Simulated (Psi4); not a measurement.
**C6H8 (cis-2,3,4-hexatriene) at B2PLYP/6-31G(d) (density fitting for correlation, spherical functions)**

What is the vertical singlet–triplet gap of C6H8 (cis-2,3,4-hexatriene) at B2PLYP/6-31G* (density fitting for correlation, spherical functions)? 

Program for the calculation: Psi4 1.11.

### 1 The system as given

The species is C6H8 (14 atoms), meant as a singlet with charge 0. As SMILES, `CC=C=C=CC`. The shape is that of a PBE0-D4/def2-TZVP optimisation.

Bond lengths: C1–C2 1.493 Å, C2–C3 1.314 Å, C3–C4 1.264 Å, C4–C5 1.314 Å, C5–C6 1.493 Å, C1–H7 1.095 Å, C1–H8 1.090 Å, C1–H9 1.095 Å, C2–H10 1.089 Å, C5–H11 1.089 Å, C6–H12 1.095 Å, C6–H13 1.095 Å, C6–H14 1.090 Å. Some angles: C1–C2–C3 124.7°, C2–C3–C4 179.8°, C3–C4–C5 179.8°, C4–C5–C6 124.7°, C1–C2–H10 117.1°, C3–C2–H10 118.2°, C2–C1–H7 110.7°, C2–C1–H8 111.4°, C2–C1–H9 110.7°, C4–C5–H11 118.2°.

### 2 The energy at B2PLYP/6-31G(d) (density fitting for correlation, spherical functions)

job.inp

```
memory 2200 MB

molecule {
  0 1
  C      2.751990     0.646710     0.298930
  C      1.919740    -0.574760     0.509220
  C      0.624820    -0.643510     0.299360
  C     -0.621200    -0.706280     0.096480
  C     -1.916160    -0.768100    -0.115310
  C     -2.754700     0.369300    -0.597000
  H      3.542990     0.454950    -0.433430
  H      2.147980     1.482550    -0.053250
  H      3.247990     0.942290     1.229210
  H      2.432070    -1.468470     0.862190
  H     -2.423610    -1.713320     0.071340
  H     -3.545420     0.600070     0.124330
  H     -3.251290     0.112860    -1.538510
  H     -2.155190     1.265720    -0.753570
  symmetry c1
  no_reorient
  no_com
}

set globals {
  basis 6-31G*
  puream true
  e_convergence 1e-09
  d_convergence 1e-08
  scf_type pk
  dft_radial_points 99
  dft_spherical_points 590
  num_frozen_docc 6
}

e, wfn = energy('b2plyp', return_wfn=True)
```

Command:

```sh
$ psi4 -i job.inp -o job.out -n 1
```

job.out:

```text
[...]
  Running in c1 symmetry.
[...]
  Nuclear repulsion =  191.198299632381037
[...]
  Multiplicity = 1
[...]
  Nalpha       = 22
  Nbeta        = 22
[...]
    Number of basis functions: 100
[...]
   @RKS iter   1:  -232.60773018032359   -7.39603e-01   5.83663e-03 ADIIS/DIIS
[...]
   @RKS iter  12:  -232.81851299135263   -1.98952e-13   1.95915e-09 DIIS
[...]
    Orbital Energies [Eh]
    ---------------------
    Doubly Occupied:
       1A    -10.633844     2A    -10.633843     3A    -10.625505
       4A    -10.623753     5A    -10.614184     6A    -10.614181
       7A     -0.926889     8A     -0.894263     9A     -0.824719
      10A     -0.759478    11A     -0.699015    12A     -0.569426
      13A     -0.551787    14A     -0.485374    15A     -0.482387
      16A     -0.479361    17A     -0.478332    18A     -0.437501
      19A     -0.437473    20A     -0.373936    21A     -0.292123
      22A     -0.251135
[...]
  @RKS Final Energy:  -232.81851299135263
   => Energetics <=
    Nuclear Repulsion Energy =            191.1982996323810369
    One-Electron Energy =                -690.4223204696656921
    Two-Electron Energy =                 283.4067092990719061
    DFT Exchange-Correlation Energy =     -17.0012014531398172
    Empirical Dispersion Energy =           0.0000000000000000
    VV10 Nonlocal Energy =                  0.0000000000000000
    Total Energy =                       -232.8185129913526055
[...]
 Multipole Moments:
 ------------------------------------------------------------------------------------
     Multipole            Electronic (a.u.)      Nuclear  (a.u.)        Total (a.u.)
 ------------------------------------------------------------------------------------
 L = 1.  Multiply by 2.5417464519 to convert [e a0] to [Debye]
 Dipole X            :         -0.0427700            0.0424432           -0.0003267
 Dipole Y            :         15.9621963          -15.8419332            0.1202632
 Dipole Z            :         -4.6808962            4.6456838           -0.0352124
 Magnitude           :                                                    0.1253126
[...]
```

Run time: 40 s. Hardware: 1 thread of Intel Xeon Platinum 8259CL at 2.50GHz (Skylake/Cascade Lake), shared host; peak memory 1.3 GiB.

### 3 The triplet at the same level

input.dat

```
memory 2200 mb

molecule m {
  0 3
  C
  C 1 1.492934
  C 2 1.313615 1 124.73926
  C 3 1.263988 1 150.29482 2 179.99592
  C 4 1.31362 1 160.04866 2 179.98975
  C 5 1.492934 4 124.74041 1 -0.019
  H 1 1.094899 2 110.71104 3 -120.88899
  H 1 1.089719 7 108.57818 2 -122.52864
  H 1 1.094899 8 108.57957 7 115.71409
  H 2 1.088939 3 118.20452 1 -179.9965
  H 5 1.088937 4 118.20318 6 -179.99232
  H 6 1.094902 5 110.7103 11 59.13298
  H 6 1.094899 12 106.75812 5 120.5848
  H 6 1.089723 13 108.58047 12 -116.88717
  units angstrom
  symmetry c1
  no_reorient
  no_com
}

set {
  reference uks
  puream true
  e_convergence 1e-09
  d_convergence 1e-08
  scf_type pk
  dft_radial_points 99
  dft_spherical_points 590
  num_frozen_docc 6
  maxiter 100
}

energy_value, wavefunction = energy('b2plyp/6-31G*', return_wfn=True)
print_variables()
```

Command:

```sh
$ psi4 -i input.dat -o output.dat -n 1
```

output.dat:

```text
[...]
  Running in c1 symmetry.
[...]
  Nuclear repulsion =  191.198324876306799
[...]
  Multiplicity = 3
[...]
  Nalpha       = 23
  Nbeta        = 21
[...]
    Number of basis functions: 100
[...]
   @UKS iter   1:  -232.50424683068215   -6.36119e-01   5.85403e-03 ADIIS/DIIS
[...]
   @UKS iter  14:  -232.72556213475073   -2.55795e-12   6.67755e-09 DIIS
[...]
   @S^2 Observed:                2.010241194E+00
[...]
    Orbital Energies [Eh]
    ---------------------
    Alpha Occupied:
       1A    -10.631325     2A    -10.631323     3A    -10.617998
       4A    -10.616143     5A    -10.613688     6A    -10.613685
       7A     -0.941034     8A     -0.912967     9A     -0.822465
      10A     -0.769382    11A     -0.705569    12A     -0.575484
      13A     -0.554781    14A     -0.498028    15A     -0.490909
      16A     -0.489856    17A     -0.485074    18A     -0.439124
      19A     -0.438935    20A     -0.405678    21A     -0.318778
      22A     -0.284507    23A     -0.155711
    Alpha Virtual:
      24A      0.097556    25A      0.179300    26A      0.197256
[...]
  @UKS Final Energy:  -232.72556213475073
   => Energetics <=
    Nuclear Repulsion Energy =            191.1983248763067991
    One-Electron Energy =                -690.3832040799263723
    Two-Electron Energy =                 283.4833147310094432
    DFT Exchange-Correlation Energy =     -17.0239976621406086
    Empirical Dispersion Energy =           0.0000000000000000
    VV10 Nonlocal Energy =                  0.0000000000000000
    Total Energy =                       -232.7255621347507315
[...]
 Multipole Moments:
 ------------------------------------------------------------------------------------
     Multipole            Electronic (a.u.)      Nuclear  (a.u.)        Total (a.u.)
 ------------------------------------------------------------------------------------
 L = 1.  Multiply by 2.5417464519 to convert [e a0] to [Debye]
 Dipole X            :          0.0011763           -0.0012798           -0.0001035
 Dipole Y            :          1.8785484           -1.9508826           -0.0723341
 Dipole Z            :          2.7248860           -2.8298047           -0.1049187
 Magnitude           :                                                    0.1274369
[...]
```

Wall time 68 s (1 thread of Intel Xeon Platinum 8259CL at 2.50GHz (Skylake/Cascade Lake), shared host); peak memory 1.3 GiB.

### 4 Results

At B2PLYP/6-31G* (density fitting for correlation, spherical functions), 6 core orbitals frozen:

```
                                                         quantity          value
                                            singlet: total energy  -233.07049 Eh
                       singlet: HOMO energy (SCF part's orbitals)       -6.83 eV
                       singlet: LUMO energy (SCF part's orbitals)        0.67 eV
                     singlet: HOMO–LUMO gap (SCF part's orbitals)        7.50 eV
                                            triplet: total energy  -232.96978 Eh
triplet: HOMO energy (SCF part's orbitals) (highest over α and β)       -4.24 eV
 triplet: LUMO energy (SCF part's orbitals) (lowest over α and β)       -1.84 eV
                                                    triplet: ⟨S²⟩          2.010
                 vertical energy of the triplet above the singlet       2.740 eV
```

In words: At this shape the triplet lies 2.74 eV (264 kJ/mol) above the singlet.
